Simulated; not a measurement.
Born–Oppenheimer molecular dynamics of CH$_{5}$B (7 atoms, charge 0, multiplicity 1). It starts from a relaxed structure.

All numbers below come from an electronic-structure code, RKS LDA/6-31G*.

| Property | Result |
| --- | --- |
| ensemble | NVE (velocity Verlet) |
| time step | 1 fs |
| steps asked | 250 |
| starting velocities drawn for | 300 K |
| masses | H 10 u |
| seed | 373340 |

First frame:

```xyz
7
Properties=species:S:1:pos:R:3
B 0.000 -0.019 0.029
C -0.013 -0.082 1.567
H -0.970 -0.376 2.032
H 0.832 -0.615 2.037
H 0.129 0.995 1.839
H 1.040 -0.091 -0.589
H -1.019 0.188 -0.594
```

What does the run give?

All steps were run.

```json
{"steps done": "250", "time covered": "250 fs", "mean temperature over the second half": "148 K", "spread of the potential energy over the second half": "4.4 meV per atom", "mean potential energy of the second half above the start": "14.2 meV per atom"}
```

The conserved energy stayed within 0.18 meV per atom of its start (net change 0.14 meV per atom), so the integration is sound. Over the second half the temperature averaged 0.49 of the 300 K drawn at the start: a run that starts near a minimum puts about half its kinetic energy into the potential. A run of 0.25 ps of so small a system gives no equilibrium averages.

What happens to the structure?

The same pairs are bonded in the first frame and the last. Pairs count as bonded within 1.25 times the sum of covalent radii (0.12 Å more for H–H). This is one draw of velocities; another would differ in detail.

How do temperature and energy run in time?


| time (fs) | T (K) | potential energy less start (eV) | conserved less start (meV/atom) |
| --- | --- | --- | --- |
| 0 | 300 | 0.000 | 0.00 |
| 20 | 103 | 0.128 | 0.15 |
| 40 | 98 | 0.132 | 0.14 |
| 60 | 125 | 0.114 | 0.09 |
| 80 | 203 | 0.063 | 0.11 |
| 100 | 195 | 0.069 | 0.06 |
| 120 | 110 | 0.124 | 0.11 |
| 140 | 58 | 0.157 | 0.17 |
| 160 | 207 | 0.060 | 0.05 |
| 180 | 200 | 0.066 | 0.11 |
| 200 | 123 | 0.115 | 0.11 |
| 220 | 106 | 0.126 | 0.12 |
| 240 | 124 | 0.115 | 0.11 |

Run time: 120 s on 1 thread of Arm Neoverse V1, on a shared host, peak memory 0.082 GiB.
